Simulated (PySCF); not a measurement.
# SiH2F (SMILES F[SiH2]) at FCI/STO-3G

What is the vertical ionisation energy of SiH2F at FCI/STO-3G? Input form: a Python script.

The calculation is run with PySCF 2.14.0.

8 further runs of the same task are left out: 8 set aside as unsound or not needed.

## (1) The system as given

SiH2F has 4 atoms, charge 0, and is taken as a doublet. As SMILES, `F[SiH2]`. The shape is that of a GFN2-xTB optimisation.

Bond lengths: F1–Si2 1.621 Å, Si2–H3 1.448 Å, Si2–H4 1.448 Å. Angles: F1–Si2–H3 104.7°, F1–Si2–H4 104.7°, H3–Si2–H4 120.2°.

## (2) A single-point energy at FCI/STO-3G

Input file run.py:

```python
from pyscf import gto, mcscf

molecule = gto.M(
    atom='F 1.205590 0.647540 -0.425510; Si -0.122150 -0.264920 -0.246870; H -1.219930 0.678520 -0.261640; H 0.136490 -1.061140 0.934020',
    max_memory=1860,
    spin=1,
    verbose=3,
    basis='sto-3g',
)

mf = molecule.ROHF()
mf.conv_tol = 1e-10
mf.kernel()
if not mf.converged:
    mf = mf.newton().run(mf.mo_coeff, mf.mo_occ)

cas = mcscf.CASCI(mf, mf.mo_coeff.shape[-1] - 6, (molecule.nelec[0] - 6, molecule.nelec[1] - 6))  # full CI above the frozen core
cas.fix_spin_(ss=0.75)
cas.kernel()
etot = cas.e_tot
print('E = %.10f Eh' % etot)
```

On the command line:

```sh
$ OMP_NUM_THREADS=1 python run.py
```

The program printed:

```text
converged SCF energy = -384.749723562334
CASCI E = -384.817059976516  E(CI) = -43.4985126242349  S^2 = 0.7500000
E = -384.8170599765 Eh
```

Run time: 1.1 s. Hardware: 1 thread of Arm Neoverse V2, shared host; peak memory 0.12 GiB.

## (3) The singlet cation

Input file input.py:

```python
from pyscf import gto, scf, mcscf
from pyscf import fci

mol = gto.M(
    atom='''
F      2.278235     1.223673    -0.804097
Si    -0.230830    -0.500626    -0.466517
H     -2.305334     1.282217    -0.494428
H      0.257929    -2.005264     1.765042
''',
    basis='sto-3g',
    max_memory=1860,
    verbose=3,
    charge=1,
    unit='bohr',
)

mf = scf.RHF(mol)
mf.conv_tol = 1e-10
mf.kernel()
if not mf.converged:
    mf = mf.newton().run(mf.mo_coeff, mf.mo_occ)

cas = mcscf.CASCI(mf, mf.mo_coeff.shape[-1] - 6, (mol.nelec[0] - 6, mol.nelec[1] - 6))  # full CI above the frozen core
cas.fcisolver = fci.direct_spin0.FCI(mol)  # even spin states alone
cas.kernel()
print('<S^2> = %.4f' % cas.fcisolver.spin_square(cas.ci, cas.ncas, cas.nelecas)[0])
e_final = cas.e_tot
print('E = %.10f Eh' % e_final)
```

On the command line:

```sh
$ OMP_NUM_THREADS=1 python input.py
```

The program printed:

```text
converged SCF energy = -384.531106913368
CASCI E = -384.635666387597  E(CI) = -43.3140911330831  S^2 = 0.0000000
<S^2> = 0.0000
E = -384.6356663876 Eh
```

Wall time 1.1 s (1 thread of Arm Neoverse V2, shared host); peak memory 0.12 GiB.

## (4) What came out

At FCI/STO-3G, 6 core orbitals frozen:

```
                                                   quantity          value
                                doublet SiH2F: total energy  -384.81706 Eh
        doublet SiH2F: dipole moment (Hartree–Fock density)         1.54 D
 doublet SiH2F: correlation energy (6 core orbitals frozen)      -67.3 mEh
                               singlet cation: total energy  -384.63567 Eh
        singlet cation: HOMO energy (Hartree–Fock orbitals)      -19.32 eV
        singlet cation: LUMO energy (Hartree–Fock orbitals)       -5.46 eV
      singlet cation: HOMO–LUMO gap (Hartree–Fock orbitals)       13.87 eV
singlet cation: correlation energy (6 core orbitals frozen)     -104.6 mEh
         vertical ionisation energy (to the singlet cation)       4.936 eV
```

In words: Removing an electron at fixed nuclei costs 4.94 eV (114 kcal/mol). Only the singlet of the ionised species was computed; a triplet could lie lower. In a minimal basis such a difference can be off by several eV, whatever the method.
